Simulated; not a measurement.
Start from `CCC(C)(C)O` and change one atom or group to get `CCC(C)O`.

PBE0-D4/def2-TZVP geometries, multiplicity 1. Each molecule was computed in one conformer, which needn't be the lowest.

```json
{"property": "size of the dipole moment (PBE/def2-TZVPP) / D", "`CCC(C)(C)O`": "1.36"}
{"property": "size of the dipole moment (B3LYP/def2-TZVPP) / D", "`CCC(C)(C)O`": "1.45"}
{"property": "HOMO energy (PBE/def2-TZVPP) / eV", "`CCC(C)(C)O`": "-6.09"}
{"property": "HOMO energy (B3LYP/def2-TZVPP) / eV", "`CCC(C)(C)O`": "-7.50"}
{"property": "HOMO–LUMO gap (PBE/def2-TZVPP) / eV", "`CCC(C)(C)O`": "6.19"}
{"property": "LUMO energy (PBE/def2-TZVPP) / eV", "`CCC(C)(C)O`": "0.10"}
```

(1) What does the change do to each property? (An estimate is asked.)

Answers

(1) Computed: 
```csv
property,`CCC(C)O`,shift
size of the dipole moment (PBE/def2-TZVPP) / D,1.53,0.17
size of the dipole moment (B3LYP/def2-TZVPP) / D,1.62,0.17
HOMO energy (PBE/def2-TZVPP) / eV,-6.07,0.02
HOMO energy (B3LYP/def2-TZVPP) / eV,-7.47,0.03
HOMO–LUMO gap (PBE/def2-TZVPP) / eV,6.21,0.02
LUMO energy (PBE/def2-TZVPP) / eV,0.14,0.04
```

Dipoles are sizes alone; their direction can turn.

B3LYP here is the variant with VWN-RPA as its local correlation; programs differ in this.

Positive LUMOs are unbound, so they and the gaps depend on the basis.

Wall-clock times of runs on species here (15 to 18 atoms): PBE0-D4/def2-TZVPP single point (2 runs), 1.8 to 1.9 s each on 2 to 4 threads, plus one NVIDIA H100 GPU for one of the runs; PBE0-D4/def2-TZVP vibrational analysis, 2.1 min on 4 threads. They ran on AMD EPYC 7R13 or Intel Xeon 6975P-C. The hosts and some GPUs were shared with other jobs. The program was a development build.
